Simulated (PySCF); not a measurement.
Gas-phase reaction: 2 Al(CH3)2OH + 2 O ⇌ Al2H6 + 4 HCHO (formaldehyde)

Method: PySCF energies plus ideal-gas RRHO corrections (1 bar). † marks an energy on the PBE0/def2-TZVP geometry and frequencies; other levels use their own. 6-31G* has spherical d functions here. Open shells (unrestricted): O (multiplicity 3); the rest are closed-shell singlets. Spin-orbit splitting is ignored; it lowers the true energy and changes the entropy of O. B3LYP is the form with VWN-RPA correlation. Al(CH3)2OH, Al2H6: computed as isolated molecules; such fragments, hydroxides, amides, oligomers or adducts are transient or little studied in the gas.

PBE0/def2-QZVP† gives ΔH°(298 K) = -49 kJ.

### Question
What do ωB97X-V/def2-TZVP†, BLYP/def2-TZVP†, B3LYP/6-31G* give?

### Answer
ωB97X-V/def2-TZVP†: -93 kJ; BLYP/def2-TZVP†: -206 kJ; B3LYP/6-31G*: -164 kJ. For scale, ΔH°(298 K) is -49 kJ at this level, -80 kJ at ωB97M-V/def2-TZVP†, and runs from -224 to 237 kJ over the 18 levels computed.
